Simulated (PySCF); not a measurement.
**C5H7N (1-methylpyrrole) at 6 levels**

Aim: a comparison of 6 runs (BHLYP/6-31G*, M06-L/6-31G*, PBE0/6-31G*, TPSS/6-31G*, revPBE/6-31G*, wB97X/6-31G*) of C5H7N (1-methylpyrrole). The job is set up through a Python script.

Program for the calculation: PySCF 2.14.0.

## (1) The system as given

C5H7N has 13 atoms, charge 0, and is taken as a singlet. SMILES: `Cn1cccc1`. One bond was lengthened or shortened from a relaxed shape.

Bond lengths: C1–N2 1.434 Å, N2–C3 1.358 Å, C3–C4 1.368 Å, C4–C5 1.407 Å, N2–C6 1.358 Å, C5–C6 1.368 Å, C1–H7 1.095 Å, C1–H8 1.254 Å, C1–H9 1.090 Å, C3–H10 1.073 Å, C4–H11 1.072 Å, C5–H12 1.072 Å, C6–H13 1.073 Å. Some angles: C1–N2–C3 125.6°, C1–N2–C6 125.6°, C3–N2–C6 108.7°, N2–C3–C4 108.7°, C3–C4–C5 107.0°, C4–C5–C6 107.0°, N2–C6–C5 108.7°, N2–C1–H7 111.1°, N2–C1–H8 109.9°, N2–C1–H9 109.9°.

## (2) A single-point energy at BHLYP/6-31G(d) (spherical functions) (run 1)

Contents of job.py:

```python
from pyscf import gto, dft

molecule = gto.M(
    atom=[
    ('C', (-0.226556, -0.631344, 1.683212)),
    ('N', (-0.050356, -0.028994, 0.393572)),
    ('C', (0.456084, -0.646074, -0.705268)),
    ('C', (0.518164, 0.261076, -1.727778)),
    ('C', (0.033234, 1.482436, -1.223868)),
    ('C', (-0.304196, 1.269106, 0.084862)),
    ('H', (0.676124, -0.527174, 2.294422)),
    ('H', (-0.479490, -1.852360, 1.552220)),
    ('H', (-1.055086, -0.153114, 2.205972)),
    ('H', (0.729074, -1.683304, -0.681088)),
    ('H', (0.867374, 0.073386, -2.724108)),
    ('H', (-0.058396, 2.405196, -1.762358)),
    ('H', (-0.710146, 1.941866, 0.815182)),
],
    max_memory=1860,
    charge=0,
    spin=0,
    verbose=4,
    basis='6-31g*',
)

mf = dft.RKS(molecule, xc='bhandhlyp')
mf.conv_tol = 1e-10
mf.grids.level = 5
mf.kernel()
if not mf.converged:
    mf = mf.newton().run(mf.mo_coeff, mf.mo_occ)

etot = mf.e_tot
print('E = %.10f Eh' % etot)
```

Started as:

```bash
OMP_NUM_THREADS=1 python job.py
```

What it wrote:

```text
PySCF version 2.14.0

[... 83 lines left out ...]
converged SCF energy = -249.301010450514
E = -249.3010104505 Eh
```

Wall time 33 s (1 thread of Intel Xeon at 2.70GHz, shared host); peak memory 0.51 GiB.

## (3) The energy at M06-L/6-31G(d) (spherical functions) (run 2)

Contents of run.py:

```python
from pyscf import gto, dft

mol = gto.Mole()
mol.atom = '''
C       -0.226556      -0.631344       1.683212
N       -0.050356      -0.028994       0.393572
C        0.456084      -0.646074      -0.705268
C        0.518164       0.261076      -1.727778
C        0.033234       1.482436      -1.223868
C       -0.304196       1.269106       0.084862
H        0.676124      -0.527174       2.294422
H       -0.479490      -1.852360       1.552220
H       -1.055086      -0.153114       2.205972
H        0.729074      -1.683304      -0.681088
H        0.867374       0.073386      -2.724108
H       -0.058396       2.405196      -1.762358
H       -0.710146       1.941866       0.815182
'''
mol.max_memory = 1860
mol.charge = 0
mol.basis = '6-31g*'
mol.verbose = 3
mol.build()

mf = dft.RKS(mol)
mf.xc = 'm06-l'
mf.conv_tol = 1e-10
mf.grids.level = 5
mf.kernel()
if not mf.converged:
    mf = mf.newton().run(mf.mo_coeff, mf.mo_occ)

e_tot = mf.e_tot
print('E = %.10f Eh' % e_tot)
```

Started as:

```bash
OMP_NUM_THREADS=1 python run.py
```

What it wrote:

```text
converged SCF energy = -249.420126743999
E = -249.4201267440 Eh
```

Wall time 75 s (1 thread of Intel Xeon at 2.70GHz, shared host); peak memory 0.56 GiB.

Runs 3 to 5 aren't shown in full; the table further down has their settings and results.

## (4) The energy at wB97X/6-31G(d) (spherical functions) (run 6)

Edit job.py of step 2 so:

```diff
@@ -18,10 +18,11 @@
 ],
+    basis='6-31g*',
     max_memory=1860,
     charge=0,
+    verbose=4,
     spin=0,
-    verbose=4,
-    basis='6-31g*',
 )
 
-mf = dft.RKS(molecule, xc='bhandhlyp')
+mf = dft.RKS(molecule)
+mf.xc = 'wb97x'
 mf.conv_tol = 1e-10
@@ -32,3 +33,3 @@
 
-etot = mf.e_tot
-print('E = %.10f Eh' % etot)
+energy = mf.e_tot
+print('E(%s) = %.9f' % ('WB97X', energy))
```

Started as:

```bash
OMP_NUM_THREADS=1 python job.py
```

What it wrote:

```text
PySCF version 2.14.0

[... 82 lines left out ...]
converged SCF energy = -249.39340589092
E(WB97X) = -249.393405891
```

Wall time 63 s (1 thread of Intel Xeon at 2.70GHz, shared host); peak memory 0.51 GiB.

## (5) The series

```csv
run,level,energy (Eh),dipole moment (D),HOMO energy (eV),LUMO energy (eV),wall time
1,BHLYP/6-31G* (spherical functions),-249.301010,1.99,-6.54,2.60,33 s
2,M06-L/6-31G* (spherical functions),-249.420127,1.96,-4.84,0.63,75 s
3,PBE0/6-31G* (spherical functions),-249.164013,2.03,-5.71,1.48,38 s
4,TPSS/6-31G* (spherical functions),-249.506763,1.99,-4.62,0.69,62 s
5,revPBE/6-31G* (spherical functions),-249.388264,2.00,-4.57,0.58,35 s
6,wB97X/6-31G* (spherical functions),-249.393406,2.06,-7.98,3.69,63 s
```

## (6) Outcome

| quantity | value |
| --- | --- |
| run 6: total energy | -249.39341 Eh |
| run 6: dipole moment | 2.06 D |
| run 6: HOMO energy | -7.98 eV |
| run 6: LUMO energy | 3.69 eV |
| run 6: HOMO–LUMO gap | 11.67 eV |

What this shows: The dipole moment (its size) runs from 1.96 D (M06-L/6-31G*) to 2.06 D (wB97X/6-31G*). The HOMO–LUMO gap runs from 5.15 eV (revPBE/6-31G*) to 11.67 eV (wB97X/6-31G*). Totals of different functionals can't be ranked against each other. All runs together took 5.1 min, the longest 75 s.
